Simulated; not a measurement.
Job for the program: R-RI-MP2/aug-cc-pV(T+d)Z on PH3 (SMILES P) with ghost functions, monomers drawn apart or pushed together. Files ending in .json are basis or fitting sets from the Basis Set Exchange.

Input:
```yaml
crystal:
  periodic: [false, false, false]
  atoms:
    - {symbol: P, position_ang: [0.11014149, -0.29786893, 0.05658711]}
    - {symbol: H, position_ang: [1.35459819, -0.92604765, 0.31148296]}
    - {symbol: H, position_ang: [0.32097764, -0.24325078, -1.34628937]}
    - {symbol: H, position_ang: [0.62145483, 1.00530653, 0.27668708]}
basis:
  gaussian:
    orbitals: aug-cc-pV_T+d_Z.json
    fitting: {mean_field: def2-universal-JKFIT, correlation: aug-cc-pVTZ-RIFIT.json}
    ghost_atoms:
      - {symbol: Si, position_ang: [-0.88718990, -0.71208246, 3.81332196]}
      - {symbol: Cl, position_ang: [0.94033131, 0.07235493, 3.23801426]}
      - {symbol: H, position_ang: [-1.58893414, 0.30533617, 4.62015091]}
      - {symbol: H, position_ang: [-0.63283055, -1.92199965, 4.61956710]}
      - {symbol: H, position_ang: [-1.65576845, -1.04182702, 2.59980578]}
magnetization: {spin_polarized: false}
correlation: {method: mp2, electrons: outside_noble_gas}
scf: {lower_state_search: off}
```

Program output:

```
WARN dft: RAYON_NUM_THREADS=1 ignored (pool sized by the plan → 1); use --threads N
Functional definition: HF
these checks for a lower state are left out or cut short: stability, starts, cluster_reference, orbital_swaps, neighbouring_geometries, increment
integrals: 0.33 GiB planned
492 factors; integrals over basis functions are off by at most 1.4e0 eV
mean field: 0.56 GiB planned
mean field evaluation 1: about -9319.0176 eV, gradient 9.8e0 eV
mean field evaluation 2: about -9319.5525 eV, gradient 3.4e0 eV
mean field evaluation 4: about -9319.6410 eV, gradient 2.4e-1 eV
mean field -9319.64152487 eV, -342.4905089590 hartree, gradient 1.1e-6 eV, S^2 0.000000; 0 other end points of the search recorded, 0 dependent functions left out
5 core orbitals not correlated
717 factors; their error is unknown
reference -9319.64152487 eV, -342.4905089590 hartree; 4, 4 occupied and 294, 294 virtual orbitals, 717 factors
second order -4.72232176 eV of doubles, -0.00000000 eV of singles
Total energy: -9324.36384663 eV, -342.6640510829 hartree
Checks for a lower state left out: stability, starts, cluster_reference, orbital_swaps, neighbouring_geometries, increment
```

The run converged.

Cost: about 2.3 core-seconds (a rough figure).
